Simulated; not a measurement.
**Tetragonal perovskite KNbO₃ (high-temperature phase)**

Level of theory: r²SCAN (PAW).

Settings: plane-wave cutoff 560 eV, 8×8×8 k mesh, Fermi–Dirac smearing 0.01 eV, no spin polarisation, scalar-relativistic PAW data made under PBE.

Cell (relaxed at this level):

```xyz
5
Lattice="3.9749 0.0000 0.0000 0.0000 3.9749 0.0000 0.0000 0.0000 4.1112" Properties=species:S:1:pos:R:3 pbc="T T T"
K      1.9874     1.9874     2.0603
Nb     0.0000     0.0000     0.0766
O      1.9874     0.0000     4.0045
O      0.0000     1.9874     4.0045
O      0.0000     0.0000     1.9196
```

```
Item                                           Value
-------------------------------------------  -------
band gap                                     2.01 eV
smallest direct gap on the k points sampled  2.91 eV
```

Note: held by symmetry at 0 K, a high-temperature phase can be a saddle point.

Spin–orbit coupling is not included.
